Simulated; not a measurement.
A made-up structure of C$_{3}$H$_{5}$O (charge +1), singlet:

C1  (-0.514, 0.520, -0.728)
C2  (-0.157, -0.348, 0.498)
C3  (1.251, -0.479, 0.654)
O4  (2.356, -0.562, 0.749)
H5  (-0.144, 0.071, -1.649)
H6  (-1.601, 0.565, -0.769)
H7  (-0.122, 1.530, -0.622)
H8  (1.429, -0.719, 1.671)
H9  (-0.545, -1.375, 0.422)
(Å)

It is relaxed with PBE-D4/def2-SVP and then PBE0-D4/def2-TZVP. Atoms count as bonded within 1.22 times the sum of their covalent radii (H–H: 0.88 Å). The end point is not checked to be a true minimum.

**Question.** Does its bonding change? (A judgement: the text doesn't fix the answer.)

**Answer.** Computed: Yes. Formed: C2–H8; broken: C3–H8.

Where it ends: The first stage lowers the energy by 5.97 eV in 16 steps. It ends as C₃H₅O ([CH3][CH2][C][O]), total charge +1:
```csv
atom,x (Å),y (Å),z (Å)
C1,-0.3745,0.4944,-0.5874
C2,0.1193,-0.4604,0.5218
C3,1.5272,-0.6539,0.4554
O4,2.6295,-0.7847,0.3771
H5,-0.1678,0.0882,-1.5762
H6,-1.4529,0.5836,-0.4600
H7,0.0761,1.4803,-0.4865
H8,-0.0814,-0.0791,1.5341
H9,-0.3232,-1.4651,0.4487
```

Labels in which every atom is bracketed show which atoms are joined, not bond orders.

For scale, one of the runs: PBE0-D4/def2-TZVP relaxation, 154 basis functions, launched by `dft run in.yaml --threads 2 --pin off --events-out ev --progress --plain --max-ram 4352MiB`. Hardware: 2 CPU threads of an Arm Neoverse V1, shared host. Wall time about 22 s.
